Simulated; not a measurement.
**CH5AlSi: search for lower mean-field states in Python**

The task is a search for lower mean-field states, for CH5AlSi. SMILES: [CH2]1[AlH][SiH2]1.

All numbers are computed with an electronic-structure code through its Python package. Level of theory: Hartree-Fock/def2-SVP.

## 1. The structure

Bond lengths: C1–Al2 1.962 Å, C1–Si3 1.776 Å, Al2–Si3 2.391 Å, C1–H4 1.075 Å, C1–H5 1.127 Å, Al2–H6 1.613 Å, Si3–H7 1.528 Å, Si3–H8 1.428 Å. Angles (14 of 15 angles, heavy atoms first): C1–Al2–Si3 46.9°, Al2–C1–Si3 79.4°, C1–Si3–Al2 53.7°, C1–Al2–H6 145.5°, Si3–Al2–H6 146.0°, Al2–C1–H4 113.7°, Al2–C1–H5 115.7°, Si3–C1–H4 114.8°, Si3–C1–H5 118.2°, C1–Si3–H7 117.6°, C1–Si3–H8 121.1°, Al2–Si3–H7 106.3°, Al2–Si3–H8 108.8°, H4–C1–H5 111.6°.

No structure file is read: the coordinates are typed or built in the script.

## 2. The code

states.py reads:

```python
import warnings

import dft
import numpy as np

GEOMETRY = """
C    -0.51420    0.17400   -0.78950
Al   -0.14930    1.07970    0.91250
Si    0.36380   -1.10250    0.07950
H    -1.55660   -0.02930   -0.95610
H    -0.03030    0.62930   -1.69930
H     0.42710    2.41500    1.61090
H     1.88200   -1.15320   -0.08130
H    -0.33030   -2.07020    0.86740
"""

warnings.simplefilter("ignore", dft.DeckWarning)

geometry = dft.Crystal.molecule()
for line in GEOMETRY.strip().splitlines():
    symbol, *xyz = line.split()
    geometry = geometry.atom(symbol, [float(v) for v in xyz])
symbols = [site.symbol for site in geometry.cartesian_sites]

start = np.array([site.position_ang for site in geometry.cartesian_sites])
for factor in [1.0, 1.25, 1.6]:
    xyz = (start - start.mean(axis=0)) * factor
    scaled = dft.Crystal.molecule()
    for symbol, place in zip(symbols, xyz):
        scaled = scaled.atom(symbol, place.tolist())
    job = scaled.calculation()
    job = job.basis(gaussian="def2-SVP").functional("HF")
    job = job.spin("collinear")
    for search in ("off", "standard"):
        try:
            report = job.scf(lower_state_search=search).run(threads=1).report
        except dft.DftError as error:
            print(f"x{factor} search {search}: {type(error).__name__}")
            continue
        state = report["mean_field"]["state"]
        print(f"all distances x{factor}, search {search:8s} E = {report['free_energy_ev']:.5f} eV  <S^2> = {abs(state['spin_squared']):.3f}  other states met: {len(report['mean_field']['others'])}")
```

## 3. The input behind the calls

The package turns the script's settings into the engine's input (first run):

```yaml
crystal:
  periodic: [false, false, false]
  atoms:
    - { symbol: C, position_ang: [-0.525725, 0.18114999999999998, -0.7825124999999999] }
    - { symbol: Al, position_ang: [-0.16082499999999997, 1.08685, 0.9194875] }
    - { symbol: Si, position_ang: [0.352275, -1.09535, 0.08648750000000002] }
    - { symbol: H, position_ang: [-1.568125, -0.02215000000000001, -0.9491124999999999] }
    - { symbol: H, position_ang: [-0.04182499999999999, 0.63645, -1.6923125] }
    - { symbol: H, position_ang: [0.41557499999999997, 2.4221500000000002, 1.6178875] }
    - { symbol: H, position_ang: [1.8704749999999999, -1.14605, -0.07431249999999998] }
    - { symbol: H, position_ang: [-0.341825, -2.0630499999999996, 0.8743875] }
basis:
  gaussian:
    orbitals: def2-SVP
hamiltonian:
  xc: hf
magnetization:
  spin_polarized: true
scf:
  lower_state_search: "off"
```

## 4. Running it

Launch:

```
> python states.py
```

The program printed:

```text
all distances x1.0, search off      E = -15546.35769 eV  <S^2> = 0.000  other states met: 0
all distances x1.0, search standard E = -15546.38250 eV  <S^2> = 0.280  other states met: 3
all distances x1.25, search off      E = -15540.07584 eV  <S^2> = 0.000  other states met: 0
all distances x1.25, search standard E = -15540.68314 eV  <S^2> = 0.936  other states met: 3
all distances x1.6, search off      E = -15529.33419 eV  <S^2> = 0.000  other states met: 0
all distances x1.6, search standard E = -15532.21443 eV  <S^2> = 3.345  other states met: 10
```

It took 25 s on 1 thread of Arm Neoverse V1, shared host; peak memory 0.23 GiB.

## 5. Inputs of later runs

The engine's inputs for some of the other runs:

Run 2, against run 1:

```diff
@@ -20 +20 @@
-  lower_state_search: "off"
+  lower_state_search: standard
```

Run 4, against run 1:

```diff
@@ -4,8 +4,8 @@
-    - { symbol: C, position_ang: [-0.525725, 0.18114999999999998, -0.7825124999999999] }
-    - { symbol: Al, position_ang: [-0.16082499999999997, 1.08685, 0.9194875] }
-    - { symbol: Si, position_ang: [0.352275, -1.09535, 0.08648750000000002] }
-    - { symbol: H, position_ang: [-1.568125, -0.02215000000000001, -0.9491124999999999] }
-    - { symbol: H, position_ang: [-0.04182499999999999, 0.63645, -1.6923125] }
-    - { symbol: H, position_ang: [0.41557499999999997, 2.4221500000000002, 1.6178875] }
-    - { symbol: H, position_ang: [1.8704749999999999, -1.14605, -0.07431249999999998] }
-    - { symbol: H, position_ang: [-0.341825, -2.0630499999999996, 0.8743875] }
+    - { symbol: C, position_ang: [-0.65715625, 0.22643749999999996, -0.978140625] }
+    - { symbol: Al, position_ang: [-0.20103124999999997, 1.3585625000000001, 1.149359375] }
+    - { symbol: Si, position_ang: [0.44034375000000003, -1.3691875, 0.10810937500000004] }
+    - { symbol: H, position_ang: [-1.96015625, -0.02768750000000001, -1.1863906249999998] }
+    - { symbol: H, position_ang: [-0.05228124999999999, 0.7955625, -2.1153906250000003] }
+    - { symbol: H, position_ang: [0.5194687499999999, 3.0276875000000003, 2.0223593749999997] }
+    - { symbol: H, position_ang: [2.3380937499999996, -1.4325625, -0.09289062499999998] }
+    - { symbol: H, position_ang: [-0.42728125, -2.5788124999999997, 1.092984375] }
@@ -20 +20 @@
-  lower_state_search: "off"
+  lower_state_search: standard
```

Run 5, against run 1:

```diff
@@ -4,8 +4,8 @@
-    - { symbol: C, position_ang: [-0.525725, 0.18114999999999998, -0.7825124999999999] }
-    - { symbol: Al, position_ang: [-0.16082499999999997, 1.08685, 0.9194875] }
-    - { symbol: Si, position_ang: [0.352275, -1.09535, 0.08648750000000002] }
-    - { symbol: H, position_ang: [-1.568125, -0.02215000000000001, -0.9491124999999999] }
-    - { symbol: H, position_ang: [-0.04182499999999999, 0.63645, -1.6923125] }
-    - { symbol: H, position_ang: [0.41557499999999997, 2.4221500000000002, 1.6178875] }
-    - { symbol: H, position_ang: [1.8704749999999999, -1.14605, -0.07431249999999998] }
-    - { symbol: H, position_ang: [-0.341825, -2.0630499999999996, 0.8743875] }
+    - { symbol: C, position_ang: [-0.84116, 0.28984, -1.25202] }
+    - { symbol: Al, position_ang: [-0.25731999999999994, 1.7389600000000003, 1.4711800000000002] }
+    - { symbol: Si, position_ang: [0.56364, -1.7525600000000001, 0.13838000000000003] }
+    - { symbol: H, position_ang: [-2.5090000000000003, -0.03544000000000002, -1.51858] }
+    - { symbol: H, position_ang: [-0.06691999999999998, 1.01832, -2.7077000000000004] }
+    - { symbol: H, position_ang: [0.66492, 3.8754400000000007, 2.58862] }
+    - { symbol: H, position_ang: [2.99276, -1.8336800000000002, -0.11889999999999996] }
+    - { symbol: H, position_ang: [-0.54692, -3.3008799999999994, 1.3990200000000002] }
```

## 6. Run by run

One row for each of the 6 runs:

```
run    search  energy from run 2 (eV)  <S²>  SCF cycles  CPU time (s)
  1       off                  0.0248  0.00          12          0.76
  2  standard                  0.0000  0.28         105           3.9
  3       off                  6.3067  0.00          14          0.76
  4  standard                  5.6994  0.94         208           6.3
  5       off                 17.0483  0.00          14          0.65
  6  standard                 14.1681  3.34         309            12
```

## 7. What came out

| quantity | value |
| --- | --- |
| lower state found by the search | 0.025 eV lower at distances × 1.0; 0.607 eV lower at distances × 1.25; 2.880 eV lower at distances × 1.6 |
| runs compared | 6 |

In words: Where bonds are stretched, a single start can end above the lowest mean-field state, which breaks spin symmetry. In CPU time, run 6 cost about 18 times as much as run 5. Notes:
- The count of other states can hold repeated and symmetry-equivalent ends of the search; scaling all distances is a test, and for more than two atoms no physical path.
- The geometry comes from a force field and isn't relaxed at this level.
